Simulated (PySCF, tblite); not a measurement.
# C₃H₆O₂, a complex of two parts: NMR shifts, interaction energy, spin-spin couplings and core binding energies, part 2 of 4

tblite 0.8.0 and PySCF 2.14.0. Atoms count from 0, parts from 1. The steps go on from the part before.

### Step 5. Counterpoise and decomposition: wB97M-D3(BJ)/def2-TZVPD

What the job is given:

```
{"job": {"kind": "inter", "xc": "wB97M-D3(BJ)", "basis": "def2-TZVPD", "pairs": false}, "charge": 0, "multiplicity": 1, "parts": [{"atoms": "0-4", "charge": 0, "multiplicity": 1}, {"atoms": "5-10", "charge": 0, "multiplicity": 1}]}
O      0.928828    -0.477357     0.327388
C     -0.221140    -0.034197    -0.164144
O     -0.612037     1.099854    -0.112738
H      1.412807     0.269632     0.735599
H     -0.781088    -0.864285    -0.637827
C      1.991749     2.138264     1.910174
C      3.138673     1.818633     1.306729
H      1.785113     1.830212     2.938003
H      1.217258     2.715093     1.400074
H      3.913388     1.239874     1.815205
H      3.351353     2.137647     0.283456
```

Level: wB97M-D3(BJ)/def2-TZVPD interaction energy, counterpoise and uncorrected, gas phase.

The program printed:

```text
part 1, own basis, geometry of the cluster
coarse grid: 20488 points
cycle   1  E = -189.7276492696  dE =  5.350e-01  |g| = 9.110e-01  |ddm| = 1.661e+00
cycle   2  E = -189.6460804056  dE =  8.157e-02  |g| = 1.208e+00  |ddm| = 1.047e+00
cycle   3  E = -189.8852727548  dE = -2.392e-01  |g| = 1.258e-01  |ddm| = 5.531e-01
cycle   4  E = -189.8874822117  dE = -2.209e-03  |g| = 5.641e-02  |ddm| = 7.490e-02
cycle   5  E = -189.8880260342  dE = -5.438e-04  |g| = 8.063e-03  |ddm| = 3.027e-02
cycle   6  E = -189.8880476879  dE = -2.165e-05  |g| = 1.982e-03  |ddm| = 8.118e-03
cycle   7  E = -189.8880502088  dE = -2.521e-06  |g| = 4.644e-04  |ddm| = 3.585e-03
final grid: 44368 points
cycle   8  E = -189.8880292317  dE = -1.685e-07  |g| = 2.920e-04  |ddm| = 1.715e-03
cycle   9  E = -189.8880292564  dE = -2.467e-08  |g| = 3.454e-04  |ddm| = 3.865e-04
cycle  10  E = -189.8880292764  dE = -1.996e-08  |g| = 6.309e-05  |ddm| = 1.664e-04
cycle  11  E = -189.8880292804  dE = -4.013e-09  |g| = 4.547e-05  |ddm| = 1.347e-04
cycle  12  E = -189.8880292810  dE = -6.332e-10  |g| = 8.583e-06  |ddm| = 5.741e-05
converged SCF energy = -189.8880292810

part 2, own basis, geometry of the cluster
coarse grid: 20248 points
cycle   1  E = -78.6236468663  dE =  2.566e-02  |g| = 1.560e-01  |ddm| = 1.591e+00
cycle   2  E = -78.6291270329  dE = -5.480e-03  |g| = 8.290e-02  |ddm| = 2.501e-01
cycle   3  E = -78.6308089584  dE = -1.682e-03  |g| = 1.512e-02  |ddm| = 8.100e-02
cycle   4  E = -78.6308883605  dE = -7.940e-05  |g| = 1.741e-03  |ddm| = 2.522e-02
cycle   5  E = -78.6308901745  dE = -1.814e-06  |g| = 3.625e-04  |ddm| = 3.940e-03
final grid: 43904 points
cycle   6  E = -78.6308885341  dE = -1.322e-07  |g| = 1.350e-04  |ddm| = 5.192e-03
cycle   7  E = -78.6308885487  dE = -1.466e-08  |g| = 6.330e-05  |ddm| = 9.076e-04
cycle   8  E = -78.6308885506  dE = -1.905e-09  |g| = 2.891e-05  |ddm| = 2.107e-04
cycle   9  E = -78.6308885511  dE = -4.502e-10  |g| = 4.528e-06  |ddm| = 1.120e-04
converged SCF energy = -78.6308885511

part 1, own basis, relaxed alone
coarse grid: 20488 points
cycle   1  E = -189.7280900794  dE =  5.405e-01  |g| = 9.116e-01  |ddm| = 1.661e+00
cycle   2  E = -189.6489513159  dE =  7.914e-02  |g| = 1.203e+00  |ddm| = 1.043e+00
cycle   3  E = -189.8856424270  dE = -2.367e-01  |g| = 1.237e-01  |ddm| = 5.484e-01
cycle   4  E = -189.8877636283  dE = -2.121e-03  |g| = 5.638e-02  |ddm| = 7.417e-02
cycle   5  E = -189.8883060275  dE = -5.424e-04  |g| = 8.012e-03  |ddm| = 3.014e-02
cycle   6  E = -189.8883274250  dE = -2.140e-05  |g| = 1.963e-03  |ddm| = 8.025e-03
cycle   7  E = -189.8883298891  dE = -2.464e-06  |g| = 4.621e-04  |ddm| = 3.523e-03
final grid: 44368 points
cycle   8  E = -189.8883207234  dE = -1.639e-07  |g| = 2.970e-04  |ddm| = 1.563e-03
cycle   9  E = -189.8883207469  dE = -2.346e-08  |g| = 3.546e-04  |ddm| = 3.870e-04
cycle  10  E = -189.8883207677  dE = -2.085e-08  |g| = 6.231e-05  |ddm| = 1.701e-04
cycle  11  E = -189.8883207716  dE = -3.871e-09  |g| = 4.577e-05  |ddm| = 1.326e-04
cycle  12  E = -189.8883207722  dE = -6.387e-10  |g| = 8.739e-06  |ddm| = 5.753e-05
converged SCF energy = -189.8883207722

part 2, own basis, relaxed alone
coarse grid: 20248 points
cycle   1  E = -78.6236486049  dE =  3.226e-02  |g| = 1.578e-01  |ddm| = 1.594e+00
cycle   2  E = -78.6291826335  dE = -5.534e-03  |g| = 8.449e-02  |ddm| = 2.539e-01
cycle   3  E = -78.6309279268  dE = -1.745e-03  |g| = 1.506e-02  |ddm| = 8.209e-02
cycle   4  E = -78.6310068283  dE = -7.890e-05  |g| = 1.738e-03  |ddm| = 2.540e-02
cycle   5  E = -78.6310086323  dE = -1.804e-06  |g| = 3.610e-04  |ddm| = 3.928e-03
final grid: 43904 points
cycle   6  E = -78.6309984002  dE = -1.280e-07  |g| = 1.326e-04  |ddm| = 3.412e-03
cycle   7  E = -78.6309984147  dE = -1.447e-08  |g| = 6.185e-05  |ddm| = 7.123e-04
cycle   8  E = -78.6309984166  dE = -1.878e-09  |g| = 2.800e-05  |ddm| = 2.007e-04
cycle   9  E = -78.6309984170  dE = -4.327e-10  |g| = 2.713e-06  |ddm| = 1.054e-04
converged SCF energy = -78.6309984170

cluster
final grid: 88272 points
cycle   1  E = -268.5232775135  dE = -5.578e-03  |g| = 2.927e-02  |ddm| = 8.158e-01
cycle   2  E = -268.5237127098  dE = -4.352e-04  |g| = 1.334e-02  |ddm| = 1.386e-01
cycle   3  E = -268.5237655873  dE = -5.288e-05  |g| = 7.589e-03  |ddm| = 3.210e-02
cycle   4  E = -268.5237815660  dE = -1.598e-05  |g| = 2.671e-03  |ddm| = 1.502e-02
cycle   5  E = -268.5237836438  dE = -2.078e-06  |g| = 9.466e-04  |ddm| = 5.096e-03
cycle   6  E = -268.5237838270  dE = -1.832e-07  |g| = 2.943e-04  |ddm| = 1.182e-03
cycle   7  E = -268.5237838560  dE = -2.897e-08  |g| = 9.679e-05  |ddm| = 7.744e-04
cycle   8  E = -268.5237838590  dE = -3.008e-09  |g| = 2.020e-05  |ddm| = 2.001e-04
cycle   9  E = -268.5237838592  dE = -2.490e-10  |g| = 8.506e-06  |ddm| = 7.349e-05
converged SCF energy = -268.5237838592

part 1 in the basis of the cluster
final grid: 88272 points
cycle   1  E = -189.8880811947  dE = -5.350e-05  |g| = 1.126e-03  |ddm| = 4.326e-01
cycle   2  E = -189.8880817378  dE = -5.431e-07  |g| = 1.510e-04  |ddm| = 5.025e-02
cycle   3  E = -189.8880817512  dE = -1.344e-08  |g| = 4.804e-05  |ddm| = 7.992e-03
cycle   4  E = -189.8880817516  dE = -3.306e-10  |g| = 2.791e-05  |ddm| = 3.720e-04
converged SCF energy = -189.8880817516

part 2 in the basis of the cluster
final grid: 88272 points
cycle   1  E = -78.6310009910  dE = -1.127e-04  |g| = 2.170e-03  |ddm| = 3.750e-01
cycle   2  E = -78.6310052668  dE = -4.276e-06  |g| = 4.822e-04  |ddm| = 5.569e-02
cycle   3  E = -78.6310055480  dE = -2.812e-07  |g| = 1.414e-04  |ddm| = 1.213e-02
cycle   4  E = -78.6310055554  dE = -7.363e-09  |g| = 3.483e-05  |ddm| = 5.386e-04
cycle   5  E = -78.6310055563  dE = -9.652e-10  |g| = 4.875e-06  |ddm| = 3.488e-04
converged SCF energy = -78.6310055563

Interaction energy (kcal/mol)
  counterpoise       -4.592
  uncorrected        -4.700
  dispersion part    -1.645
  deformation         0.257
  binding            -4.335

Decomposition of the uncorrected value (kcal/mol)
  electrostatic      -6.586
  Pauli               7.349
  orbital            -3.818
  dispersion         -1.645

Charge of each part in the cluster: -0.021 0.021
```

Run time: 93 s. Hardware: 1 thread of Intel Xeon Platinum 8259CL at 2.50GHz, shared host; peak memory 0.83 GiB.

Contacts at this geometry (a selection, picked against the atoms' radii; other short pairs can be missing):

| atoms | distance (Å) | kind (by distance and angle) | angle (°) |
| --- | --- | --- | --- |
| H3···C5 | 2.28 | inside the van der Waals sum | – |

The decomposition goes in steps from the parts' own densities: electrostatics between them unchanged, then the rise on making their orbitals orthogonal (called Pauli here; it holds the exchange-correlation between the parts too, so it can be small or negative at long range), then orbital relaxation, then the dispersion term. Charges of the parts share the cluster's density out in proportion to the parts' own densities.

The SCF energies in the log hold no dispersion term; the tabulated energies do.

The parts:

| part | SMILES | deformation (kcal/mol) | HOMO alone (eV) | charge in the cluster (e) |
| --- | --- | --- | --- | --- |
| 1 | O=CO | 0.19 | -11.12 | -0.021 |
| 2 | C=C | 0.07 | -10.27 | 0.021 |

### Step 6. Interaction energy: PBE0-D3(BJ)/def2-TZVPD

The job, as its differences from that of step 5:

```diff
@@ -1,2 +1,2 @@
-{"job": {"kind": "inter", "xc": "wB97M-D3(BJ)", "basis": "def2-TZVPD", "pairs": false}, "charge": 0, "multiplicity": 1, "parts": [{"atoms": "0-4", "charge": 0, "multiplicity": 1}, {"atoms": "5-10", "charge": 0, "multiplicity": 1}]}
+{"job": {"kind": "inter", "xc": "PBE0", "basis": "def2-TZVPD", "disp": "d3bj"}, "charge": 0, "multiplicity": 1, "parts": [{"atoms": "0-4", "charge": 0, "multiplicity": 1}, {"atoms": "5-10", "charge": 0, "multiplicity": 1}]}
 O      0.928828    -0.477357     0.327388
```

Method: PBE0-D3(BJ)/def2-TZVPD interaction energy, counterpoise and uncorrected, gas phase.

The program printed:

```text
part 1, own basis, geometry of the cluster
coarse grid: 4504 points
cycle   1  E = -189.5037674409  dE =  5.229e-01  |g| = 8.764e-01  |ddm| = 1.633e+00
cycle   2  E = -189.1547076596  dE =  3.491e-01  |g| = 1.628e+00  |ddm| = 1.264e+00
cycle   3  E = -189.6304330365  dE = -4.757e-01  |g| = 2.730e-01  |ddm| = 8.782e-01
cycle   4  E = -189.6429951303  dE = -1.256e-02  |g| = 7.613e-02  |ddm| = 1.647e-01
cycle   5  E = -189.6439428832  dE = -9.478e-04  |g| = 1.240e-02  |ddm| = 3.886e-02
cycle   6  E = -189.6439737057  dE = -3.082e-05  |g| = 3.264e-03  |ddm| = 8.299e-03
cycle   7  E = -189.6439757924  dE = -2.087e-06  |g| = 7.041e-04  |ddm| = 2.157e-03
final grid: 44368 points
cycle   8  E = -189.6414685695  dE = -1.649e-05  |g| = 9.233e-03  |ddm| = 4.226e-02
cycle   9  E = -189.6414372823  dE =  3.129e-05  |g| = 1.618e-02  |ddm| = 1.050e-02
cycle  10  E = -189.6414818590  dE = -4.458e-05  |g| = 1.991e-03  |ddm| = 7.390e-03
cycle  11  E = -189.6414825551  dE = -6.961e-07  |g| = 2.782e-04  |ddm| = 1.007e-03
cycle  12  E = -189.6414825674  dE = -1.229e-08  |g| = 5.626e-05  |ddm| = 1.418e-04
cycle  13  E = -189.6414825680  dE = -6.576e-10  |g| = 1.106e-05  |ddm| = 4.019e-05
converged SCF energy = -189.6414825680

part 2, own basis, geometry of the cluster
coarse grid: 4656 points
cycle   1  E = -78.4977835111  dE = -1.604e-02  |g| = 2.684e-01  |ddm| = 1.584e+00
cycle   2  E = -78.4963024789  dE =  1.481e-03  |g| = 2.820e-01  |ddm| = 4.645e-01
cycle   3  E = -78.5174459835  dE = -2.114e-02  |g| = 5.002e-03  |ddm| = 2.203e-01
cycle   4  E = -78.5174536660  dE = -7.683e-06  |g| = 5.794e-04  |ddm| = 7.892e-03
final grid: 43904 points
cycle   5  E = -78.5121858060  dE = -1.820e-05  |g| = 4.745e-03  |ddm| = 9.300e-02
cycle   6  E = -78.5121853351  dE =  4.709e-07  |g| = 4.866e-03  |ddm| = 7.984e-03
cycle   7  E = -78.5121914808  dE = -6.146e-06  |g| = 1.287e-04  |ddm| = 3.728e-03
cycle   8  E = -78.5121914823  dE = -1.510e-09  |g| = 9.846e-05  |ddm| = 2.198e-04
cycle   9  E = -78.5121914846  dE = -2.309e-09  |g| = 2.774e-05  |ddm| = 7.029e-05
cycle  10  E = -78.5121914848  dE = -1.958e-10  |g| = 1.059e-06  |ddm| = 2.065e-05
converged SCF energy = -78.5121914848

part 1, own basis, relaxed alone
coarse grid: 4504 points
cycle   1  E = -189.5042229659  dE =  5.266e-01  |g| = 8.771e-01  |ddm| = 1.634e+00
cycle   2  E = -189.1629617042  dE =  3.413e-01  |g| = 1.618e+00  |ddm| = 1.250e+00
cycle   3  E = -189.6311368870  dE = -4.682e-01  |g| = 2.677e-01  |ddm| = 8.632e-01
cycle   4  E = -189.6431849884  dE = -1.205e-02  |g| = 7.597e-02  |ddm| = 1.621e-01
cycle   5  E = -189.6441304736  dE = -9.455e-04  |g| = 1.233e-02  |ddm| = 3.869e-02
cycle   6  E = -189.6441610024  dE = -3.053e-05  |g| = 3.220e-03  |ddm| = 8.273e-03
cycle   7  E = -189.6441630257  dE = -2.023e-06  |g| = 6.890e-04  |ddm| = 2.111e-03
final grid: 44368 points
cycle   8  E = -189.6417197862  dE = -1.703e-05  |g| = 9.052e-03  |ddm| = 4.451e-02
cycle   9  E = -189.6416896760  dE =  3.011e-05  |g| = 1.588e-02  |ddm| = 1.036e-02
cycle  10  E = -189.6417326157  dE = -4.294e-05  |g| = 1.922e-03  |ddm| = 7.240e-03
cycle  11  E = -189.6417332623  dE = -6.466e-07  |g| = 2.881e-04  |ddm| = 9.840e-04
cycle  12  E = -189.6417332755  dE = -1.321e-08  |g| = 5.676e-05  |ddm| = 1.494e-04
cycle  13  E = -189.6417332762  dE = -6.718e-10  |g| = 1.110e-05  |ddm| = 4.049e-05
converged SCF energy = -189.6417332762

part 2, own basis, relaxed alone
coarse grid: 4656 points
cycle   1  E = -78.4975307644  dE = -1.040e-02  |g| = 2.712e-01  |ddm| = 1.585e+00
cycle   2  E = -78.4959423479  dE =  1.588e-03  |g| = 2.852e-01  |ddm| = 4.704e-01
cycle   3  E = -78.5175525980  dE = -2.161e-02  |g| = 5.058e-03  |ddm| = 2.232e-01
cycle   4  E = -78.5175604269  dE = -7.829e-06  |g| = 5.789e-04  |ddm| = 8.329e-03
final grid: 43904 points
cycle   5  E = -78.5122878768  dE = -1.810e-05  |g| = 4.704e-03  |ddm| = 1.354e-01
cycle   6  E = -78.5122874256  dE =  4.512e-07  |g| = 4.823e-03  |ddm| = 1.066e-02
cycle   7  E = -78.5122934578  dE = -6.032e-06  |g| = 1.118e-04  |ddm| = 3.706e-03
cycle   8  E = -78.5122934606  dE = -2.735e-09  |g| = 3.252e-05  |ddm| = 3.546e-04
cycle   9  E = -78.5122934606  dE = -6.227e-11  |g| = 2.788e-05  |ddm| = 6.682e-05
converged SCF energy = -78.5122934606

cluster
final grid: 88272 points
cycle   1  E = -268.1594563525  dE = -6.344e-03  |g| = 3.360e-02  |ddm| = 7.769e-01
cycle   2  E = -268.1596656205  dE = -2.093e-04  |g| = 2.434e-02  |ddm| = 1.002e-01
cycle   3  E = -268.1597952842  dE = -1.297e-04  |g| = 8.055e-03  |ddm| = 3.365e-02
cycle   4  E = -268.1598063020  dE = -1.102e-05  |g| = 2.677e-03  |ddm| = 6.850e-03
cycle   5  E = -268.1598074239  dE = -1.122e-06  |g| = 1.494e-03  |ddm| = 3.730e-03
cycle   6  E = -268.1598078093  dE = -3.854e-07  |g| = 2.814e-04  |ddm| = 1.292e-03
cycle   7  E = -268.1598078258  dE = -1.658e-08  |g| = 7.089e-05  |ddm| = 3.623e-04
cycle   8  E = -268.1598078269  dE = -1.101e-09  |g| = 2.489e-05  |ddm| = 6.873e-05
cycle   9  E = -268.1598078271  dE = -1.273e-10  |g| = 9.524e-06  |ddm| = 2.516e-05
converged SCF energy = -268.1598078271

part 1 in the basis of the cluster
final grid: 88272 points
cycle   1  E = -189.6415371741  dE = -5.511e-05  |g| = 4.015e-04  |ddm| = 4.360e-01
cycle   2  E = -189.6415372340  dE = -5.984e-08  |g| = 5.485e-05  |ddm| = 1.908e-02
cycle   3  E = -189.6415372341  dE = -7.157e-11  |g| = 5.865e-05  |ddm| = 1.105e-03
cycle   4  E = -189.6415372347  dE = -5.880e-10  |g| = 1.638e-05  |ddm| = 5.923e-05
converged SCF energy = -189.6415372347

part 2 in the basis of the cluster
final grid: 88272 points
cycle   1  E = -78.5122956153  dE = -1.039e-04  |g| = 7.616e-04  |ddm| = 4.664e-01
cycle   2  E = -78.5122960303  dE = -4.150e-07  |g| = 2.843e-04  |ddm| = 2.052e-02
cycle   3  E = -78.5122960436  dE = -1.331e-08  |g| = 2.037e-04  |ddm| = 1.251e-03
cycle   4  E = -78.5122960545  dE = -1.089e-08  |g| = 1.508e-05  |ddm| = 2.561e-04
cycle   5  E = -78.5122960545  dE = -4.037e-11  |g| = 8.592e-06  |ddm| = 1.638e-05
converged SCF energy = -78.5122960545

Interaction energy (kcal/mol)
  counterpoise       -4.960
  uncorrected        -5.060
  dispersion part    -1.211
  deformation         0.222
  binding            -4.738

Decomposition of the uncorrected value (kcal/mol)
  electrostatic      -6.481
  Pauli               6.833
  orbital            -4.202
  dispersion         -1.211

Charge of each part in the cluster: -0.024 0.024
```

It took 43 s on 1 thread of Intel Xeon Platinum 8259CL at 2.50GHz, shared host; peak memory 0.83 GiB.

In short: -4.96 kcal/mol with counterpoise, basis-set superposition error 0.10.

(Part 2 of 4 ends here.)
